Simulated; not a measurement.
Isomers of C4H6F2, relaxed with PBE0-D4/def2-TZVP; electronic energies, one conformer each and not always the lowest. Functionals use def2-TZVPP; CBS adds triple-zeta CCSD(T) − MP2 to the MP2 limit of def2-TZVPP and def2-QZVPP.

Task: Order them by energy at frozen-core CCSD(T)/CBS, lowest first. (An estimate is asked.)
A. `C/C=C(\F)CF`
B. `C[C@@]1(F)C[C@H]1F`
C. `C/C=C/C(F)F`
D. `CC/C(F)=C\F`

Result: C (0.0 kJ/mol), A (28.9 kJ/mol), D (41.2 kJ/mol), B (65.4 kJ/mol).

Task: How do ωB97M-V, B2PLYP, B3LYP-D4, PBE0-D4 place them (kJ/mol, against `C/C=C/C(F)F`)? (Estimate.)

Result: The calculation gave: 
```tsv
isomer	ωB97M-V	B2PLYP	B3LYP-D4	PBE0-D4
`C[C@@]1(F)C[C@H]1F`	55.7	68.7	68.7	49.3
`C/C=C(\F)CF`	27.3	27.7	24.9	25.2
`CC/C(F)=C\F`	38.3	40.6	36.9	36.0
```

B3LYP here is the variant with VWN-RPA as its local correlation; programs differ in this.

Wall times of runs on species here: CCSD(T)/def2-TZVPP single point (4 runs), 5.2 to 8.4 min each. They ran on 4 threads of Arm Neoverse V1 (where recorded). Some shared hosts; development build.
